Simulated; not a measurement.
Nudged elastic band run: AlFH₄S

Input:

```yaml
crystal:
  periodic: [false, false, false]
  atoms:
    - { symbol: Al, position_ang: [-0.01128, 0.027735, -0.020351] }
    - { symbol: F, position_ang: [-0.472946, 0.410615, 1.55594] }
    - { symbol: H, position_ang: [1.507014, 0.296374, -0.380461] }
    - { symbol: H, position_ang: [-1.181585, -0.051839, -1.08643] }
    - { symbol: S, position_ang: [0.170863, -2.535092, 0.479676] }
    - { symbol: H, position_ang: [-1.116248, -2.670397, 0.879496] }
    - { symbol: H, position_ang: [0.613581, -2.341396, 1.745832] }
basis:
  gaussian: { orbitals: def2-SVP }
hamiltonian:
  xc: b3lyp
  dispersion: d4
neb:
  order_check: false
  images: 5
  f_tol: 0.05
  max_iterations: 60
  final_atoms:
    - { symbol: Al, position_ang: [0.10530007, -0.35944612, -0.14475276] }
    - { symbol: F, position_ang: [-0.0749083, -0.15711253, 1.8002262] }
    - { symbol: H, position_ang: [1.503207, 0.26334954, -0.51590062] }
    - { symbol: H, position_ang: [-1.29796919, 0.00951108, -0.76051007] }
    - { symbol: S, position_ang: [0.28121914, -2.57981775, 0.55485963] }
    - { symbol: H, position_ang: [-1.04073433, -2.84955916, 0.42965234] }
    - { symbol: H, position_ang: [0.03328462, -1.19092507, 1.81012728] }
  initial_path:
    images:
      - { positions_ang: [[-0.01128, 0.027735, -0.020351], [-0.472946, 0.410615, 1.55594], [1.507014, 0.296374, -0.380461], [-1.181585, -0.051839, -1.08643], [0.170863, -2.535092, 0.479676], [-1.116248, -2.670397, 0.879496], [0.613581, -2.341396, 1.745832]] }
      - { positions_ang: [[0.00907459, 0.01400572, -0.01960236], [-0.31656778, 0.28401109, 1.7108635], [1.47794174, 0.17028415, -0.50732682], [-1.21413839, -0.02751034, -1.00236864], [0.12775272, -2.49828958, 0.60034634], [-0.98551969, -2.8549132, 0.58110224], [0.41085582, -1.95158785, 1.81068774]] }
      - { positions_ang: [[0.02942918, 0.00027645, -0.01885371], [-0.16018957, 0.15740718, 1.86578701], [1.44886948, 0.0441943, -0.63419264], [-1.24669179, -0.00318167, -0.91830729], [0.08464243, -2.46148716, 0.72101667], [-0.85479138, -3.0394294, 0.28270847], [0.20813065, -1.5617797, 1.87554349]] }
      - { positions_ang: [[0.04978377, -0.01345283, -0.01810507], [-0.00381135, 0.03080327, 2.02071051], [1.41979721, -0.08189555, -0.76105846], [-1.27924518, 0.02114699, -0.83424593], [0.04153215, -2.42468474, 0.84168701], [-0.72406307, -3.2239456, -0.01568529], [0.00540547, -1.17197155, 1.94039923]] }
      - { positions_ang: [[0.0682892, -0.12878392, -0.06032096], [-0.02751034, -0.03183533, 1.94721574], [1.44760048, 0.03318615, -0.67933918], [-1.28548652, 0.01726835, -0.80966731], [0.12142781, -2.47639574, 0.74607788], [-0.82962016, -3.09915012, 0.13276059], [0.01469852, -1.17828939, 1.89697524]] }
      - { positions_ang: [[0.08679464, -0.24411502, -0.10253686], [-0.05120932, -0.09447393, 1.87372097], [1.47540374, 0.14826784, -0.5976199], [-1.29172785, 0.01338972, -0.78508869], [0.20132348, -2.52810674, 0.65046876], [-0.93517725, -2.97435464, 0.28120646], [0.02399157, -1.18460723, 1.85355126]] }
      - { positions_ang: [[0.10530007, -0.35944612, -0.14475276], [-0.0749083, -0.15711253, 1.8002262], [1.503207, 0.26334954, -0.51590062], [-1.29796919, 0.00951108, -0.76051007], [0.28121914, -2.57981775, 0.55485963], [-1.04073433, -2.84955916, 0.42965234], [0.03328462, -1.19092507, 1.81012728]] }
```

Launched with:

```bash
$ dft run input.yaml --threads 1 --pin off --max-ram 2048MiB --backend cpu --events-out ev --progress --plain --runs-dir out
```

Output, in part (warnings, iteration lines, the closing report on the highest movable image, with atoms numbered from 0):

```
NEB end point (image 0): max|allowed force component| = 1.309e-2 eV/Å (the criterion of neb.relax_end_points is 1.000e-2)
NEB end point (image 6): max|allowed force component| = 1.210e-2 eV/Å (the criterion of neb.relax_end_points is 1.000e-2)
NEB iter   1: max|band force component| = 8.469e0 eV/Å  barrier→ = 2.0858 eV  barrier← = 1.4609 eV  Δτ_max = 0.2000 Å  (167 SCF iters)
NEB iter   2: max|band force component| = 3.116e0 eV/Å  barrier→ = 1.3839 eV  barrier← = 0.7589 eV  Δτ_max = 0.2000 Å  (136 SCF iters)
NEB iter   3: max|band force component| = 2.197e0 eV/Å  barrier→ = 0.9573 eV  barrier← = 0.3323 eV  Δτ_max = 0.1960 Å  (139 SCF iters)
NEB iter   4: max|band force component| = 2.126e0 eV/Å  barrier→ = 0.7182 eV  barrier← = 0.0932 eV  Δτ_max = 0.2000 Å  (130 SCF iters)
NEB iter   5: max|band force component| = 1.582e0 eV/Å  barrier→ = 0.6725 eV  barrier← = 0.0475 eV  Δτ_max = 0.1899 Å  (140 SCF iters)
NEB iter   6: max|band force component| = 1.040e0 eV/Å  barrier→ = 0.6947 eV  barrier← = 0.0698 eV  Δτ_max = 0.1320 Å  (133 SCF iters)
NEB iter   7: max|band force component| = 4.141e-1 eV/Å  barrier→ = 0.6752 eV  barrier← = 0.0502 eV  CI = image 5  Δτ_max = 0.2000 Å  (135 SCF iters)
NEB iter   8: max|band force component| = 1.695e-1 eV/Å  barrier→ = 0.6319 eV  barrier← = 0.0069 eV  CI = image 5  Δτ_max = 0.0889 Å  (132 SCF iters)
NEB iter   9: max|band force component| = 1.399e-1 eV/Å  barrier→ = 0.6239 eV  barrier← = -0.0010 eV  CI = image 5  Δτ_max = 0.0351 Å  (125 SCF iters)
NEB iter  10: max|band force component| = 1.102e-1 eV/Å  barrier→ = 0.6253 eV  barrier← = 0.0004 eV  CI = image 5  Δτ_max = 0.0156 Å  (123 SCF iters)
NEB iter  11: max|band force component| = 4.551e-2 eV/Å  barrier→ = 0.6254 eV  barrier← = 0.0005 eV  CI = image 5  Δτ_max = 0.0000 Å  (232 SCF iters)
Total energy: -20209.35883925 eV, -742.6802389469 hartree
Atom 0 at     0.110193    -0.343471    -0.133033 Å, force    -0.008197     0.030084     0.024465 eV/Å
Atom 1 at    -0.070915    -0.155401     1.789245 Å, force    -0.034450    -0.027804    -0.011198 eV/Å
Atom 2 at     1.502202     0.283131    -0.518824 Å, force     0.002952    -0.018025    -0.004262 eV/Å
Atom 3 at    -1.296048    -0.009222    -0.763498 Å, force     0.006442    -0.003055    -0.005929 eV/Å
Atom 4 at     0.282897    -2.573593     0.586911 Å, force    -0.022346     0.003229     0.006058 eV/Å
Atom 5 at    -1.035575    -2.844601     0.433295 Å, force     0.005378    -0.006178    -0.004996 eV/Å
Atom 6 at     0.016644    -1.220844     1.779606 Å, force     0.050220     0.021749    -0.004138 eV/Å
Dipole moment:    -0.185841    -0.110249     0.102735 e Å
```

The run converged. The top lies less than 8 meV above the higher end, about what the thresholds resolve: that end is a shoulder or a very shallow well. A vibrational analysis at the climbing image gives one clearly imaginary mode, 190i cm⁻¹: a first-order saddle point. The orbitals stay closed-shell, which can raise the energy where a bond breaks towards radicals; this wasn't checked here.

Final band (atoms are numbered from 1 in the order of the input):

| image | path coordinate (Å) | energy (kJ/mol) | S5–H7 (Å) |
| --- | --- | --- | --- |
| 0 | 0.00 | 0.0 | 1.36 |
| 1 | 0.40 | 0.3 | 1.36 |
| 2 | 0.80 | 0.9 | 1.36 |
| 3 | 1.19 | 6.5 | 1.37 |
| 4 | 1.59 | 33.1 | 1.46 |
| 5 | 1.99 | 60.3 | 1.82 |
| 6 | 2.05 | 60.3 | 1.89 |

The run took 120 s on 1 thread of Arm Neoverse V2, with other jobs on the host, peak memory 0.13 GiB.
